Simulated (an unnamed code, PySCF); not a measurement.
Complex: H2O (SMILES O) (first 3 atoms) with C2H2 (SMILES C#C); geometry from B3LYP-D3(BJ)/def2-TZVP.
(charge 0, multiplicity 1):
```xyz
7

O      0.08452    -0.31129    -0.10994
H      0.94370    -0.13828    -0.50904
H     -0.54013     0.24481    -0.58741
C     -0.05013    -0.12268     3.10197
C     -0.08339     0.02287     4.29100
H     -0.01884    -0.24594     2.03995
H     -0.11398     0.14773     5.34560
```

Interaction energies are E(AB) − E(A) − E(B) at the monomers' geometry in the complex; basis-set methods are counterpoise corrected. Rows marked so take none.

Rows in 6-31G* carry no dispersion term and start afresh at each structure (6-31G* with six Cartesian d functions).

The values were computed with the unnamed code (Gaussian basis) for Hartree–Fock, density functionals and correlated methods; PySCF for 6-31G* rows, M06-2X. Each number belongs to the level named beside it.

Problem. Estimate the interaction energy that BP86/6-31G* (no counterpoise) returns for this input.

Solution. -4.0 kcal/mol

The unnamed code is a quantum-chemistry and plane-wave program.
